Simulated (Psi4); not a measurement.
**CH4ClSi (SMILES [SiH3][CH]Cl) at UB3LYP/def2-SVPD**

Aim: the vertical ionisation energy of CH4ClSi at UB3LYP/def2-SVPD, from 2 runs. 

The calculation is run with Psi4 1.11.

2 further runs of the same task are left out: 2 set aside as unsound or not needed.

**1. The structure to begin with**

CH4ClSi has 7 atoms, charge 0, and is taken as a doublet. As SMILES, `[SiH3][CH]Cl`. The coordinates come from a GFN2-xTB relaxation.

Bond lengths: Si1–C2 1.858 Å, C2–Cl3 1.691 Å, Si1–H4 1.466 Å, Si1–H5 1.461 Å, Si1–H6 1.467 Å, C2–H7 1.079 Å. Angles: Si1–C2–Cl3 121.7°, Si1–C2–H7 125.3°, Cl3–C2–H7 113.0°, C2–Si1–H4 110.2°, C2–Si1–H5 105.7°, C2–Si1–H6 110.4°, H4–Si1–H5 111.3°, H4–Si1–H6 108.2°, H5–Si1–H6 111.1°.

**2. A single-point energy at UB3LYP/def2-SVPD**

Contents of input.json:

```json
{
  "schema_name": "qcschema_input",
  "schema_version": 1,
  "molecule": {
    "schema_name": "qcschema_molecule",
    "schema_version": 2,
    "symbols": ["Si", "C", "Cl", "H", "H", "H", "H"],
    "geometry": [-1.28913337, 0.64488794, -0.53726803, 1.8174441, -0.56773042, 0.56113528, 2.08372541, -3.36051886, 2.09196461, -2.46085805, -1.16312643, -2.27861286, -0.75212989, 3.04389525, -1.79369024, -3.00082839, 1.0080555, 1.61284345, 3.6017802, 0.39451812, 0.34366559],
    "molecular_charge": 0,
    "molecular_multiplicity": 2,
    "fix_symmetry": "c1"
  },
  "driver": "energy",
  "model": {
    "method": "b3lyp",
    "basis": "def2-SVPD"
  },
  "keywords": {
    "reference": "uks",
    "puream": true,
    "e_convergence": 1e-09,
    "d_convergence": 1e-08,
    "scf_type": "pk",
    "dft_radial_points": 99,
    "dft_spherical_points": 590,
    "maxiter": 200,
    "scf_properties": ["DIPOLE", "MAYER_INDICES", "MULLIKEN_CHARGES"]
  }
}
```

Started as:

```sh
$ psi4 --qcschema input.json -n 1 --memory 1600MB
```

stdout (excerpt; [...] marks lines left out):

```text
[...]
  Running in c1 symmetry.
[...]
  Nuclear repulsion =  133.093511218993513
[...]
  Multiplicity = 2
[...]
  Nalpha       = 21
  Nbeta        = 20
[...]
    Number of basis functions: 103
[...]
   @UKS iter   1:  -789.75832767051861   -1.25832e-01   5.00898e-03 ADIIS/DIIS
[...]
   @UKS iter  12:  -789.92012819767888   -1.64846e-11   8.42678e-09 DIIS
[...]
   @S^2 Observed:                7.543452767E-01
[...]
    Orbital Energies [Eh]
    ---------------------
    Alpha Occupied:
       1A   -101.541672     2A    -66.124718     3A    -10.243206
       4A     -9.491522     5A     -7.259589     6A     -7.253324
       7A     -7.250207     8A     -5.292067     9A     -3.654122
      10A     -3.653559    11A     -3.653371    12A     -0.892826
      13A     -0.660372    14A     -0.544485    15A     -0.465376
      16A     -0.406389    17A     -0.400210    18A     -0.361376
      19A     -0.356054    20A     -0.311164    21A     -0.227463
    Alpha Virtual:
      22A      0.000794    23A      0.012864    24A      0.022422
      25A      0.046659    26A      0.047723    27A      0.052082
[...]
  @UKS Final Energy:  -789.92012819767888
   => Energetics <=
    Nuclear Repulsion Energy =            133.0935112189935126
    One-Electron Energy =               -1354.1017830405319273
    Two-Electron Energy =                 476.2715204949604981
    DFT Exchange-Correlation Energy =     -45.1833768711008901
    Empirical Dispersion Energy =           0.0000000000000000
    VV10 Nonlocal Energy =                  0.0000000000000000
    Total Energy =                       -789.9201281976789915
[...]
 Multipole Moments:
 ------------------------------------------------------------------------------------
     Multipole            Electronic (a.u.)      Nuclear  (a.u.)        Total (a.u.)
 ------------------------------------------------------------------------------------
 L = 1.  Multiply by 2.5417464519 to convert [e a0] to [Debye]
 Dipole X            :          3.4354148           -3.3913556            0.0440592
 Dipole Y            :         -4.9151522            5.2349250            0.3197728
 Dipole Z            :          3.1102550           -3.2696251           -0.1593701
 Magnitude           :                                                    0.3599926
[...]
  Mulliken Charges: (a.u.)
   Center  Symbol    Alpha    Beta     Spin     Total
       1    SI     7.16891  7.20346 -0.03455 -0.37236
       2     C     3.29678  2.38513  0.91165  0.31809
       3    CL     8.72051  8.60593  0.11457 -0.32644
       4     H     0.42319  0.39714  0.02605  0.17968
       5     H     0.41515  0.41561 -0.00046  0.16924
       6     H     0.42440  0.39597  0.02843  0.17963
       7     H     0.55107  0.59676 -0.04569 -0.14783
   Total alpha = 21.00000, Total beta = 20.00000, Total charge = -0.00000
  Mayer Bond Indices:
[...]
```

The result, in JSON:

```text
{
 "driver": "energy",
 "model": {
  "method": "b3lyp",
  "basis": "def2-SVPD"
 },
 "success": true,
 "return_result": -789.9201281976789,
 "properties": {
  "calcinfo_nbasis": 103,
  "calcinfo_nmo": 103,
  "calcinfo_nalpha": 21,
  "calcinfo_nbeta": 20,
  "calcinfo_natom": 7,
  "nuclear_repulsion_energy": 133.0935112189935,
  "return_energy": -789.9201281976789,
  "scf_one_electron_energy": -1354.101783040532,
  "scf_two_electron_energy": 476.2715204949605,
  "scf_xc_energy": -45.18337687110089,
  "scf_dipole_moment": [0.04405919172307504, 0.319772792473036, -0.15937009631908516],
  "scf_total_energy": -789.9201281976789,
  "scf_iterations": 12
 }
}
```

It took 49 s on 1 thread of AMD EPYC 7R43 (Zen 3), shared host; peak memory 0.7 GiB.

**3. The singlet cation: energy and forces at B3LYP/def2-SVPD**

Contents of ch4clsi.inp:

```
memory 1600 MB

molecule {
  1 1
  Si    -0.682180     0.341260    -0.284310
  C      0.961750    -0.300430     0.296940
  Cl     1.102660    -1.778310     1.107020
  H     -1.302230    -0.615500    -1.205790
  H     -0.398010     1.610760    -0.949180
  H     -1.587970     0.533440     0.853480
  H      1.905980     0.208770     0.181860
  symmetry c1
}

set basis def2-SVPD
set puream true
set e_convergence 1e-09
set d_convergence 1e-08
set scf_type pk
set dft_radial_points 99
set dft_spherical_points 590

e_tot, wfn = gradient('b3lyp', return_wfn=True)
oeprop(wfn, 'DIPOLE', 'QUADRUPOLE', 'LOWDIN_CHARGES', title='B3LYP')
```

Started as:

```sh
$ psi4 -n 1 ch4clsi.inp ch4clsi.out
```

ch4clsi.out (excerpt; [...] marks lines left out):

```text
[...]
  Running in c1 symmetry.
[...]
  Nuclear repulsion =  133.093511033195625
[...]
  Multiplicity = 1
[...]
  Nalpha       = 20
  Nbeta        = 20
[...]
    Number of basis functions: 103
[...]
   @RKS iter   1:  -789.52014007514413    1.12356e-01   3.36831e-03 ADIIS/DIIS
[...]
   @RKS iter  11:  -789.60246361086888   -3.63798e-12   3.48091e-09 DIIS
[...]
  @RKS Final Energy:  -789.60246361086888
   => Energetics <=
    Nuclear Repulsion Energy =            133.0935110331956253
    One-Electron Energy =               -1343.9272356990461503
    Two-Electron Energy =                 466.1357439293842617
    DFT Exchange-Correlation Energy =     -44.9044828744027100
    Empirical Dispersion Energy =           0.0000000000000000
    VV10 Nonlocal Energy =                  0.0000000000000000
    Total Energy =                       -789.6024636108688810
[...]
  -Total Gradient:
     Atom            X                  Y                   Z
    ------   -----------------  -----------------  -----------------
       1        0.025590925896    -0.020986218452     0.016102351564
       2       -0.003162068219     0.046692847074    -0.027101759943
       3       -0.000247160071    -0.027129033902     0.014893457140
       4       -0.002382873227     0.011105563071     0.003961696585
       5       -0.004486927816    -0.005676992253     0.002519052530
       6       -0.000620823731     0.002434488863    -0.012022184521
       7       -0.014690042000    -0.006442185079     0.001648694283
[...]
 Multipole Moments:
 ------------------------------------------------------------------------------------
     Multipole            Electronic (a.u.)      Nuclear  (a.u.)        Total (a.u.)
 ------------------------------------------------------------------------------------
 L = 1.  Multiply by 2.5417464519 to convert [e a0] to [Debye]
 Dipole X            :          3.6169590           -3.3913556            0.2256035
 Dipole Y            :         -4.7340683            5.2349250            0.5008567
 Dipole Z            :          3.0468038           -3.2696251           -0.2228213
 Magnitude           :                                                    0.5927931
 L = 2.  Multiply by 1.3450342976 to convert [e a0^2] to [Debye ang]
 Quadrupole XX       :       -147.2739120          129.7075189          -17.5663931
 Quadrupole XY       :        106.2491988         -108.1443696           -1.8951708
[...]
```

Wall time 41 s (1 thread of AMD EPYC 7R43 (Zen 3), shared host); peak memory 0.69 GiB.

**4. What came out**

Level: UB3LYP/def2-SVPD.

| quantity | value |
| --- | --- |
| doublet CH4ClSi: total energy | -789.92013 Eh |
| doublet CH4ClSi: dipole moment | 0.92 D |
| doublet CH4ClSi: HOMO energy (highest over α and β) | -6.19 eV |
| doublet CH4ClSi: LUMO energy (lowest over α and β) | -2.76 eV |
| doublet CH4ClSi: ⟨S²⟩ | 0.754 |
| singlet cation: total energy | -789.60246 Eh |
| singlet cation: HOMO energy | -15.04 eV |
| singlet cation: LUMO energy | -11.00 eV |
| singlet cation: HOMO–LUMO gap | 4.03 eV |
| singlet cation: largest force on an atom | 2.781 eV/Å |
| vertical ionisation energy (to the singlet cation) | 8.644 eV |

What this shows: Removing an electron at fixed nuclei costs 8.64 eV (834 kJ/mol). Only the singlet of the ionised species was computed; a triplet could lie lower.
